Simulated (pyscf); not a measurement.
# Four-centre exchange: `[O]=[Cr](=[O])([OH])[OH]` + `[BrH]` → `[O]=[Cr](=[O])([OH])[Br]` + `[OH2]`

Gas phase, singlet surface, charge 0. Bonds broken: Cr1–O2, Br8–H9. Bonds formed: Cr1–Br8, O2–H9. Structures and frequencies: ωB97X-D3(BJ)/def2-SVP in PySCF.

Transition state (Å):

```xyz
9

Cr    -0.4669    -0.1489    -0.2238
O      0.5162     0.7059     1.1428
O      0.5866    -0.5008    -1.2609
O     -1.4431     0.8360    -0.8478
O     -1.1903    -1.5960     0.2933
H      1.0494     1.4934     0.9550
H     -1.9605    -1.3739     0.8652
Br    -2.0292     0.6380     2.3737
H     -0.3717     0.8659     1.8626
```

One imaginary mode, 455i cm⁻¹; descent along it reached the two sides named, in the forms told below.

| bond | change | reactant side (Å) | saddle | product side |
|---|---|---|---|---|
| Cr1–O2 | breaks | 1.755 | 1.888 | 2.386 |
| Br8–H9 | breaks | 1.432 | 1.749 | 2.531 |
| Cr1–Br8 | forms | 3.7 | 3.1 | 2.368 |
| O2–H9 | forms | 1.999 | 1.154 | 0.969 |

Electronic energies relative to the separated reactants (kcal/mol):

| level | barrier | reaction energy | reverse barrier |
|---|---|---|---|
| ωB97X-D3(BJ)/def2-TZVP | 5.5 | -11.1 | 16.6 |
| PBE/def2-TZVP | 5.3 | -7.0 | 12.2 |
| r²SCAN/def2-TZVP | 4.9 | -6.9 | 11.8 |
| B3LYP-D3(BJ)/def2-TZVP | 6.3 | -8.1 | 14.4 |
| PBE0-D3(BJ)/def2-TZVP | 4.9 | -8.8 | 13.7 |
| M06-2X/def2-TZVP | 5.0 | -9.2 | 14.1 |
| ωB97M-D3(BJ)/def2-TZVP | 7.8 | -7.4 | 15.1 |
| HF/def2-TZVP | 20.9 | -7.8 | 28.6 |

With ωB97M-D3(BJ)/def2-TZVP energies and thermal terms (ideal gas, 1 atm, RRHO with modes under 100 cm⁻¹ raised to 100, one conformer, R ln 2 for chiral ones without a mode under 150 cm⁻¹), in kcal/mol:

| T (K) | ΔH‡ | ΔG‡ | ΔH | ΔG |
|---|---|---|---|---|
| 298 | 7.5 | 17.8 | -5.4 | -6.5 |
| 600 | 7.3 | 28.4 | -5.7 | -7.4 |
| 900 | 7.5 | 38.9 | -6.2 | -8.2 |
| 1200 | 7.9 | 49.4 | -6.7 | -8.8 |

On the reactant side the descent ends in a complex, 5.5 kcal/mol under the separated species and 11.0 kcal/mol under the saddle at ωB97X-D3(BJ)/def2-TZVP. One saddle was located; it need not be the lowest between these sides. Elements up to Kr have no core potential and no relativistic terms here.
